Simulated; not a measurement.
Compare A (`N/C=C1\OC1F`) with its isomer B (`C=C(F)C(=N)O`).

Calculated with an electronic-structure code (gas phase, PBE0-D4/def2-TZVP geometries, no zero-point term in ΔE). CCSD(T)/CBS adds triple-zeta CCSD(T) − MP2 to the extrapolated MP2 energy (def2 sets, frozen cores). Functionals use def2-TZVPP. Each species was taken in one conformer, which may not be the lowest.

(1) Which isomer does CCSD(T)/CBS put lower? Give the gap. (Estimate.)

(2) Give E(B) − E(A) in kcal/mol with r2SCAN-D4, B2PLYP, CCSD(T)/def2-TZVPP, MP2/def2-TZVPP, PBE0-D4, CCSD/def2-TZVPP, HF/def2-TZVPP. (An estimate is asked.)

Largest T1 diagnostic: 0.014.

Answers

(1) The calculation gave: B, by 33.8 kcal/mol.

(2) The calculation gave: r2SCAN-D4 -31.4, B2PLYP -33.3, CCSD(T)/def2-TZVPP -34.3, MP2/def2-TZVPP -33.0, PBE0-D4 -29.4, CCSD/def2-TZVPP -34.3, HF/def2-TZVPP -37.6. None reverses the order clearly.

From PBE to PBE0 (25 % exact exchange), in def2-TZVPP and without D4, E(B) − E(A) moves by −0.8 kcal/mol. In def2-TZVPP, CCSD(T) changes the Hartree–Fock value by +3.3 kcal/mol (the triples alone add −0.0 kcal/mol) and MP2 changes it by +4.6 kcal/mol.

Wall-clock times of runs on species here (10 atoms): PBE0-D4/def2-TZVPP single point (2 runs), 2 to 2.4 s each; CCSD(T)/def2-TZVPP single point (2 runs), 2.5 to 3.1 min each. They ran on 4 threads of Arm Neoverse V1 or Arm Neoverse V2. The hosts were shared, so the times are rough. The program was a development build.
